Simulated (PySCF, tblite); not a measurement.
# C2H5AlCl2: Lewis adducts, part 3 of 4

tblite 0.8.0 and PySCF 2.14.0. Atoms count from 0. Earlier steps stand in the parts before.

### 17 Optimising the geometry with GFN2-xTB

This step treats C2H7AlCl2O, `C[CH2][Al-]([OH2+])([Cl])[Cl]`.

The job: settings as JSON, then the geometry in Å.

```
{"job": {"kind": "relax", "xc": "GFN2-xTB", "basis": "xTB"}, "charge": 0, "multiplicity": 1}
C     -1.334000     0.217200    -0.022600
C     -0.117300    -0.622300     0.199000
Al     1.615500     0.205300    -0.151000
Cl     1.713600     2.200900    -0.911500
Cl     3.410500    -0.816700     0.163600
H     -1.367600     1.124100     0.604100
H     -1.417100     0.572800    -1.072100
H     -2.262200    -0.327000     0.207300
H     -0.052500    -0.997700     1.265100
H     -0.146100    -1.557900    -0.379600
O      1.853000    -0.201700    -2.063200
H      1.192500    -0.509900    -2.686700
H      2.664100    -0.135200    -2.545900
```

What it wrote:

```text
step      E/eV     max force
  0    -604.31755    1.867
  1    -604.46203    1.312
  2    -604.56357    0.841
  3    -604.65651    0.869
  4    -604.71306    0.693
  5    -604.74384    0.557
  6    -604.76650    0.340
  7    -604.78784    0.430
  8    -604.80491    0.514
  9    -604.81942    0.439
 10    -604.83119    0.213
 11    -604.83672    0.175
 12    -604.83973    0.168
 13    -604.84232    0.138
 14    -604.84412    0.111
 15    -604.84542    0.084
 16    -604.84628    0.088
 17    -604.84709    0.091
 18    -604.84801    0.069
 19    -604.84883    0.075
 20    -604.84936    0.060
 21    -604.84969    0.041
 22    -604.84998    0.055
 23    -604.85033    0.061
 24    -604.85068    0.063
 25    -604.85095    0.039
 26    -604.85115    0.040
 27    -604.85132    0.033
 28    -604.85149    0.037
 29    -604.85165    0.036
 30    -604.85185    0.048
 31    -604.85212    0.061
 32    -604.85244    0.059
 33    -604.85279    0.047
 34    -604.85312    0.052
 35    -604.85348    0.060
 36    -604.85395    0.071
 37    -604.85452    0.089
 38    -604.85501    0.072
 39    -604.85538    0.056
 40    -604.85570    0.058
 41    -604.85605    0.054
 42    -604.85644    0.057
 43    -604.85677    0.051
 44    -604.85699    0.044
 45    -604.85713    0.064
 46    -604.85731    0.037
 47    -604.85755    0.055
 48    -604.85768    0.044
 49    -604.85780    0.040
 50    -604.85793    0.037
 51    -604.85815    0.044
 52    -604.85838    0.066
 53    -604.85866    0.075
 54    -604.85905    0.058
 55    -604.85953    0.064
 56    -604.86004    0.059
 57    -604.86047    0.036
 58    -604.86069    0.027
 59    -604.86071    0.063
 60    -604.86083    0.033
 61    -604.86090    0.038
 62    -604.86115    0.027
 63    -604.86130    0.030
 64    -604.86160    0.040
 65    -604.86204    0.056
 66    -604.86265    0.088
 67    -604.86329    0.108
 68    -604.86385    0.051
 69    -604.86422    0.133
 70    -604.86464    0.105
 71    -604.86523    0.079
 72    -604.86624    0.134
 73    -604.86721    0.201
 74    -604.86910    0.075
 75    -604.86995    0.250
 76    -604.87006    0.326
 77    -604.87068    0.151
 78    -604.87157    0.155
 79    -604.87189    0.090
 80    -604.87229    0.092
 81    -604.87280    0.065
 82    -604.87300    0.040
 83    -604.87326    0.084
 84    -604.87354    0.065
 85    -604.87429    0.052
 86    -604.87441    0.061
 87    -604.87468    0.050
 88    -604.87496    0.072
 89    -604.87554    0.097
 90    -604.87611    0.095
 91    -604.87671    0.062
 92    -604.87694    0.234
 93    -604.87751    0.064
 94    -604.87785    0.052
 95    -604.87815    0.084
 96    -604.87849    0.076
 97    -604.87904    0.053
 98    -604.87948    0.044
 99    -604.87969    0.065
100    -604.87952    0.126
101    -604.87991    0.022
102    -604.87997    0.019
103    -604.88008    0.029
104    -604.88011    0.032
105    -604.88017    0.035
106    -604.88027    0.033
107    -604.88036    0.031
108    -604.88041    0.016
109    -604.88043    0.009
```

Along the way: (not every step is listed)

```csv
step,energy from step 0 (eV),largest force (eV/Å)
0,0.0000,1.8669
1,-0.1445,1.3123
2,-0.2460,0.8411
3,-0.3390,0.8686
4,-0.3955,0.6930
5,-0.4263,0.5565
6,-0.4489,0.3397
7,-0.4703,0.4300
8,-0.4874,0.5138
17,-0.5295,0.0912
26,-0.5336,0.0397
35,-0.5359,0.0601
44,-0.5394,0.0441
53,-0.5411,0.0751
62,-0.5436,0.0268
71,-0.5477,0.0793
80,-0.5547,0.0917
89,-0.5580,0.0966
98,-0.5619,0.0441
104,-0.5626,0.0323
105,-0.5626,0.0351
106,-0.5627,0.0328
107,-0.5628,0.0309
108,-0.5629,0.0162
109,-0.5629,0.0093
```

Close pairs (by a distance rule), those that changed most:

```csv
bond,before (Å),after (Å),change (Å)
Al2–Cl3,2.138,2.059,-0.079
C1–Al2,1.952,2.013,+0.061
Al2–O10,1.969,2.017,+0.048
C0–C1,1.495,1.535,+0.040
C1–H8,1.132,1.097,-0.035
Al2–Cl4,2.089,2.060,-0.030
C0–H6,1.111,1.089,-0.022
O10–H12,0.946,0.962,+0.016
```

The end geometry stands in the next job.

### 18 Infrared spectrum with GFN2-xTB

The job: settings as JSON, then the geometry in Å.

```
{"job": {"kind": "ir", "xc": "GFN2-xTB", "basis": "xTB"}, "charge": 0, "multiplicity": 1}
C     -1.278775     0.077872    -0.192143
C     -0.027457    -0.635375     0.338995
Al     1.707283     0.220455    -0.219556
Cl     1.747213     2.278529    -0.279671
Cl     3.435295    -0.832212     0.166333
H     -1.261034     1.130813     0.080681
H     -1.328865     0.017239    -1.278395
H     -2.189596    -0.364120     0.212588
H     -0.095036    -0.651364     1.434029
H     -0.077746    -1.692554     0.050957
O      1.658967    -0.094447    -2.211726
H      1.378371     0.549508    -2.870043
H      2.083749    -0.852411    -2.625535
```

What it wrote:

```text
mode    cm-1     km/mol
  1      38.7      1.88
  2      65.0      1.85
  3      81.8      2.92
  4      95.3      1.30
  5     121.1      6.13
  6     133.8      6.47
  7     154.8     24.30
  8     205.6     81.40
  9     220.8     17.64
 10     245.7    126.54
 11     295.7     36.29
 12     316.8     70.46
 13     404.3     35.85
 14     558.1    110.46
 15     584.4    109.24
 16     607.6    186.29
 17     925.4      4.92
 18     989.3     19.68
 19    1046.3     15.80
 20    1230.9      4.98
 21    1257.2      5.76
 22    1402.9    199.00
 23    1412.3      0.07
 24    1483.5      2.93
 25    1509.3      1.76
 26    1510.4      3.00
 27    2888.3     47.86
 28    2915.1     35.26
 29    2988.8     77.00
 30    3005.2     47.35
 31    3025.9     31.21
 32    3532.9     61.21
 33    3538.0     65.12
ZPE 232.023  H(298)-E 264.431  G(298)-E 135.165 kJ/mol  S 433.56 J/(mol K)
```

Which atoms move in the most intense modes:

```csv
cm⁻¹,km/mol,atoms
206,81.4,"O10 27 %, H12 18 %, H11 14 %"
246,126.5,"H11 19 %, O10 14 %, Cl4 13 %, H12 10 %"
317,70.5,"H11 33 %, H12 31 %, O10 22 %"
558,110.5,"Al2 46 %, Cl4 13 %, H8 11 %, H9 10 %"
584,109.2,"Al2 35 %, H8 22 %, C1 22 %"
608,186.3,"Al2 38 %, C1 26 %, H9 19 %"
1403,199.0,"H12 46 %, H11 46 %"
2989,77.0,H7 85 %
```

### 19 Geometry optimisation at PBE0-D3(BJ)/ma-def2-SVP

This step treats C2H7AlCl2O, `C[CH2][Al-]([OH2+])([Cl])[Cl]`.

The job, as its differences from that of step 18:

```diff
@@ -1,2 +1,2 @@
-{"job": {"kind": "ir", "xc": "GFN2-xTB", "basis": "xTB"}, "charge": 0, "multiplicity": 1}
+{"job": {"xc": "PBE0", "basis": "ma-def2-SVP", "d3": "d3bj", "grid": 1, "kind": "geom"}, "charge": 0, "multiplicity": 1}
 C     -1.278775     0.077872    -0.192143
```

What it wrote:

```text
step   0  E = -1317.61213607  max force = 0.040392
step   1  E = -1317.61952882  max force = 0.005734
step   2  E = -1317.61789363  max force = 0.014350
step   3  E = -1317.62067816  max force = 0.006850
step   4  E = -1317.61894894  max force = 0.011353
step   5  E = -1317.62083608  max force = 0.003133
step   6  E = -1317.62118523  max force = 0.001864
step   7  E = -1317.62130459  max force = 0.001587
step   8  E = -1317.62134907  max force = 0.001548
step   9  E = -1317.62130679  max force = 0.003227
step  10  E = -1317.62136588  max force = 0.000816
step  11  E = -1317.62136426  max force = 0.000350
optimisation converged
```

It took 1.9 min on 1 thread of Arm Neoverse V1, shared host; peak memory 0.72 GiB.

The steps of the relaxation: (the energy doesn't fall at every step)

```csv
step,energy from step 0 (eV),largest force component (eV/Å)
0,0.0000,2.0770
1,-0.2012,0.2949
2,-0.1567,0.7379
3,-0.2324,0.3522
4,-0.1854,0.5838
5,-0.2367,0.1611
6,-0.2462,0.0959
7,-0.2495,0.0816
8,-0.2507,0.0796
9,-0.2495,0.1659
10,-0.2512,0.0420
11,-0.2511,0.0180
```

Distances of close pairs at the start and the end, largest changes first:

```csv
bond,before (Å),after (Å),change (Å)
Al2–Cl3,2.059,2.155,+0.096
Al2–Cl4,2.060,2.152,+0.092
C1–Al2,2.013,1.943,-0.070
Al2–O10,2.017,1.999,-0.019
C0–H5,1.088,1.101,+0.014
C0–H6,1.089,1.103,+0.013
C0–H7,1.090,1.103,+0.012
C1–H9,1.097,1.105,+0.009
```

The end geometry stands in the next job.

```csv
at the end point,value
point group (found at 0.08 Å tolerance),C1
"rotational constants (GHz, main isotopes)","1.761, 1.292, 0.990"
dipole moment (D),4.27
```

### 20 Single point (C2H7AlCl2O): wB97X-D3(BJ)/ma-def2-SVP

Geometry: PBE0-D3(BJ)/ma-def2-SVP.

The job: settings as JSON, then the geometry in Å.

```
{"job": {"kind": "sp", "xc": "wB97X", "basis": "ma-def2-SVP", "d3": "d3bj", "grid": 2}, "charge": 0, "multiplicity": 1}
C     -1.365138     0.105042    -0.089645
C     -0.086453    -0.591287     0.378367
Al     1.572559     0.090599    -0.369133
Cl     1.822337     2.222973    -0.560320
Cl     3.386924    -1.012564    -0.021495
H     -1.352312     1.181248     0.144063
H     -1.506714     0.015830    -1.179403
H     -2.265357    -0.319880     0.384330
H      0.003437    -0.525716     1.478367
H     -0.129226    -1.674868     0.163991
O      1.607417    -0.210404    -2.344967
H      1.715484     0.637270    -2.804521
H      2.355235    -0.776343    -2.591834
```

What it wrote:

```text
coarse grid: 12472 points
cycle   1  E = -1318.0893471866  dE =  3.002e-01  |g| = 5.142e-01  |ddm| = 3.579e+00
cycle   2  E = -1318.1364149044  dE = -4.707e-02  |g| = 3.495e-01  |ddm| = 1.512e+00
cycle   3  E = -1318.1601906682  dE = -2.378e-02  |g| = 6.290e-02  |ddm| = 5.325e-01
cycle   4  E = -1318.1609778768  dE = -7.872e-04  |g| = 2.390e-02  |ddm| = 8.867e-02
cycle   5  E = -1318.1611227081  dE = -1.448e-04  |g| = 3.299e-03  |ddm| = 4.649e-02
cycle   6  E = -1318.1611283093  dE = -5.601e-06  |g| = 9.580e-04  |ddm| = 1.283e-02
final grid: 106616 points
cycle   7  E = -1318.3153766455  dE = -2.293e-05  |g| = 4.525e-03  |ddm| = 3.000e-02
cycle   8  E = -1318.3153779109  dE = -1.265e-06  |g| = 4.055e-03  |ddm| = 7.981e-03
cycle   9  E = -1318.3153809471  dE = -3.036e-06  |g| = 3.693e-04  |ddm| = 3.971e-03
cycle  10  E = -1318.3153809766  dE = -2.945e-08  |g| = 1.126e-04  |ddm| = 5.446e-04
cycle  11  E = -1318.3153809808  dE = -4.173e-09  |g| = 2.617e-05  |ddm| = 3.417e-04
converged SCF energy = -1318.3153809808
```

Run time: 7.1 s. Hardware: 1 thread of Arm Neoverse V1, shared host; peak memory 0.86 GiB.

### 21 Relaxing the molecule with GFN2-xTB

This step treats C₄H₁₁AlCl₂S, `CSC.C[CH2][Al]([Cl])[Cl]`.

The job: settings as JSON, then the geometry in Å.

```
{"job": {"kind": "relax", "xc": "GFN2-xTB", "basis": "xTB"}, "charge": 0, "multiplicity": 1}
C     -1.334000     0.217200    -0.022600
C     -0.117300    -0.622300     0.199000
Al     1.615500     0.205300    -0.151000
Cl     1.713600     2.200900    -0.911500
Cl     3.410500    -0.816700     0.163600
H     -1.367600     1.124100     0.604100
H     -1.417100     0.572800    -1.072100
H     -2.262200    -0.327000     0.207300
H     -0.052500    -0.997700     1.265100
H     -0.146100    -1.557900    -0.379600
S      2.452600     0.134400    -2.370900
C      2.450800     1.392400    -3.654300
C      3.292000    -1.193000    -3.221000
H      1.975600     2.286100    -3.244100
H      1.885200     1.087100    -4.538000
H      3.476800     1.674100    -3.930400
H      4.323900    -0.896200    -3.527700
H      3.365900    -2.055900    -2.547000
H      2.737800    -1.508100    -4.119400
```

What it wrote:

```text
step      E/eV     max force
  0    -752.89397    1.850
  1    -753.11810    1.668
  2    -753.32201    1.311
  3    -753.45575    1.019
  4    -753.59770    0.962
  5    -753.69512    0.911
  6    -753.77633    0.542
  7    -753.84248    0.603
  8    -753.89328    0.495
  9    -753.92593    0.480
 10    -753.94521    0.336
 11    -753.95827    0.292
 12    -753.97054    0.274
 13    -753.98105    0.306
 14    -753.98902    0.247
 15    -753.99534    0.182
 16    -754.00263    0.230
 17    -754.01306    0.396
 18    -754.02921    0.515
 19    -754.05152    0.485
 20    -754.07428    0.257
 21    -754.09118    0.282
 22    -754.10382    0.315
 23    -754.11789    0.391
 24    -754.13142    0.329
 25    -754.14151    0.179
 26    -754.14722    0.191
 27    -754.15201    0.175
 28    -754.15797    0.238
 29    -754.16490    0.208
 30    -754.17169    0.177
 31    -754.17811    0.223
 32    -754.18587    0.248
 33    -754.20072    0.249
 34    -754.22258    0.391
 35    -754.24698    0.371
 36    -754.26379    0.276
 37    -754.27307    0.211
 38    -754.27973    0.192
 39    -754.28562    0.154
 40    -754.28788    0.219
 41    -754.29208    0.133
 42    -754.29456    0.112
 43    -754.29939    0.095
 44    -754.30190    0.099
 45    -754.30465    0.103
 46    -754.30664    0.096
 47    -754.30926    0.108
 48    -754.31211    0.117
 49    -754.31510    0.144
 50    -754.31749    0.143
 51    -754.31956    0.114
 52    -754.32177    0.103
 53    -754.32451    0.132
 54    -754.32741    0.158
 55    -754.33006    0.133
 56    -754.33219    0.098
 57    -754.33411    0.126
 58    -754.33588    0.108
 59    -754.33773    0.097
 60    -754.33979    0.104
 61    -754.34245    0.140
 62    -754.34555    0.176
 63    -754.34947    0.168
 64    -754.35350    0.168
 65    -754.35731    0.154
 66    -754.35991    0.163
 67    -754.36159    0.242
 68    -754.36404    0.169
 69    -754.36580    0.079
 70    -754.36691    0.096
 71    -754.36799    0.115
 72    -754.36896    0.098
 73    -754.36979    0.060
 74    -754.37037    0.060
 75    -754.37081    0.068
 76    -754.37121    0.069
 77    -754.37165    0.051
 78    -754.37212    0.060
 79    -754.37255    0.047
 80    -754.37289    0.047
 81    -754.37325    0.050
 82    -754.37365    0.053
 83    -754.37400    0.047
 84    -754.37425    0.036
 85    -754.37448    0.037
 86    -754.37484    0.050
 87    -754.37541    0.088
 88    -754.37609    0.098
 89    -754.37663    0.068
 90    -754.37697    0.043
 91    -754.37724    0.037
 92    -754.37753    0.051
 93    -754.37780    0.053
 94    -754.37799    0.032
 95    -754.37813    0.029
 96    -754.37832    0.038
 97    -754.37859    0.051
 98    -754.37894    0.058
 99    -754.37925    0.041
100    -754.37952    0.034
101    -754.37984    0.041
102    -754.38029    0.050
103    -754.38089    0.060
104    -754.38142    0.045
105    -754.38171    0.025
106    -754.38183    0.025
107    -754.38193    0.028
108    -754.38203    0.022
109    -754.38213    0.025
110    -754.38222    0.028
111    -754.38232    0.030
112    -754.38248    0.032
113    -754.38278    0.037
114    -754.38321    0.050
115    -754.38369    0.052
116    -754.38412    0.056
117    -754.38456    0.059
118    -754.38526    0.057
119    -754.38641    0.077
120    -754.38788    0.091
121    -754.38944    0.102
122    -754.39091    0.105
123    -754.39221    0.120
124    -754.39353    0.141
125    -754.39452    0.182
126    -754.39713    0.090
127    -754.39929    0.066
128    -754.40162    0.136
129    -754.40293    0.073
130    -754.40437    0.060
131    -754.40520    0.090
132    -754.40589    0.062
133    -754.40641    0.045
134    -754.40711    0.053
135    -754.40738    0.050
136    -754.40775    0.047
137    -754.40805    0.047
138    -754.40842    0.043
139    -754.40892    0.049
140    -754.40945    0.062
141    -754.40992    0.057
142    -754.41028    0.053
143    -754.41067    0.052
144    -754.41114    0.052
145    -754.41175    0.054
146    -754.41238    0.059
147    -754.41326    0.073
148    -754.41443    0.087
149    -754.41568    0.077
150    -754.41680    0.091
151    -754.41781    0.087
152    -754.41879    0.067
153    -754.41985    0.061
154    -754.42059    0.050
155    -754.42106    0.041
156    -754.42129    0.036
157    -754.42145    0.029
158    -754.42164    0.029
159    -754.42184    0.035
160    -754.42208    0.038
161    -754.42233    0.039
162    -754.42257    0.039
163    -754.42279    0.035
164    -754.42301    0.028
165    -754.42323    0.034
166    -754.42346    0.035
167    -754.42367    0.032
168    -754.42388    0.032
169    -754.42405    0.028
170    -754.42421    0.023
171    -754.42435    0.025
172    -754.42447    0.027
173    -754.42458    0.028
174    -754.42477    0.032
175    -754.42505    0.038
176    -754.42538    0.032
177    -754.42568    0.039
178    -754.42596    0.047
179    -754.42629    0.043
180    -754.42669    0.041
181    -754.42699    0.025
182    -754.42711    0.024
183    -754.42717    0.017
184    -754.42721    0.015
185    -754.42731    0.019
186    -754.42737    0.017
187    -754.42747    0.017
188    -754.42756    0.021
189    -754.42769    0.021
190    -754.42784    0.022
191    -754.42802    0.027
192    -754.42822    0.032
193    -754.42843    0.034
194    -754.42867    0.031
195    -754.42895    0.033
196    -754.42925    0.034
197    -754.42946    0.027
198    -754.42953    0.034
199    -754.42961    0.019
200    -754.42964    0.016
201    -754.42968    0.011
202    -754.42972    0.015
203    -754.42976    0.013
204    -754.42978    0.010
```

The steps of the relaxation: (not every step is listed)

```csv
step,energy from step 0 (eV),largest force (eV/Å)
0,0.0000,1.8503
1,-0.2241,1.6681
2,-0.4280,1.3113
3,-0.5618,1.0194
4,-0.7037,0.9622
5,-0.8012,0.9105
6,-0.8824,0.5424
7,-0.9485,0.6030
8,-0.9993,0.4946
27,-1.2580,0.1746
46,-1.4127,0.0964
65,-1.4633,0.1537
84,-1.4803,0.0359
103,-1.4869,0.0595
122,-1.4969,0.1051
141,-1.5160,0.0567
160,-1.5281,0.0383
179,-1.5323,0.0426
198,-1.5356,0.0340
199,-1.5356,0.0193
200,-1.5357,0.0159
201,-1.5357,0.0110
202,-1.5358,0.0147
203,-1.5358,0.0127
204,-1.5358,0.0095
```

Distances of close pairs at the start and the end, largest changes first:

```csv
bond,before (Å),after (Å),change (Å)
Al2–S10,2.374,2.629,+0.256
Al2–Cl3,2.138,2.050,-0.088
C1–Al2,1.952,2.009,+0.057
C0–C1,1.495,1.536,+0.042
C1–H8,1.132,1.098,-0.034
C12–H16,1.117,1.086,-0.031
S10–C12,1.786,1.816,+0.030
Al2–Cl4,2.089,2.062,-0.027
```

The end geometry stands in the next job.

[end of part 3 of 4]
